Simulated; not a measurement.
Two isomers of C2H4FNO: A = `O=CNCF`, B = `C/N=C(/O)F`.

Program: an electronic-structure code. Geometries: PBE0-D4/def2-TZVP. ΔE: electronic, gas phase. CCSD(T)/CBS adds triple-zeta CCSD(T) − MP2 to the extrapolated MP2 energy (def2 sets, frozen cores). DFT in def2-TZVPP. B3LYP here is the variant with VWN-RPA as its local correlation; programs differ in this. One conformer a species, not always the lowest.

Question: Which is lower in electronic energy at CCSD(T)/CBS, and by how much? (Estimate.)

Answer: the program gave: A, by 33.0 kJ/mol.

Question: Give E(B) − E(A) in kJ/mol with PBE0-D4, B2PLYP, CCSD(T)/def2-SVP, r2SCAN-D4, B3LYP, CCSD/def2-TZVPP, PBE-D4. (Estimate.)

Answer: the program gave: PBE0-D4 31.6, B2PLYP 36.9, CCSD(T)/def2-SVP 32.9, r2SCAN-D4 30.5, B3LYP 37.3, CCSD/def2-TZVPP 31.9, PBE-D4 33.8. None reverses the order clearly.

Question: Does the order hold for the free energy at 298.15 K (harmonic terms from PBE0-D4)? (An estimate is asked.)

Answer: the program gave: Yes: G(B) − G(A) = +30.4 kJ/mol, for one conformer each.

Largest T1 diagnostic: 0.014.

Leaving LDA and LC-ωPBE aside and taking each functional with its dispersion term where it has one, the values, not all of them listed here, spread over 11.6 kJ/mol, from B97M-V to BLYP-D4. LDA lies −8.3 kJ/mol from PBE without D4. From BLYP to BHLYP (50 % exact exchange), in def2-TZVPP and without D4, E(B) − E(A) moves by −3.4 kJ/mol.

Wall-clock times of runs on species here (9 atoms): BLYP-D4/def2-TZVPP single point (2 runs), 1.3 to 1.9 s each; PBE0-D4/def2-TZVPP single point (2 runs), 1.7 to 2.7 s each; B97M-V/def2-TZVPP single point (2 runs), 6 to 8 s each; PBE0-D4/def2-TZVP vibrational analysis (2 runs), 78 s to 2 min each. They ran on 2 to 4 threads of AMD EPYC 7B13 (where recorded). Some hosts were shared with other jobs. The program was a development build.
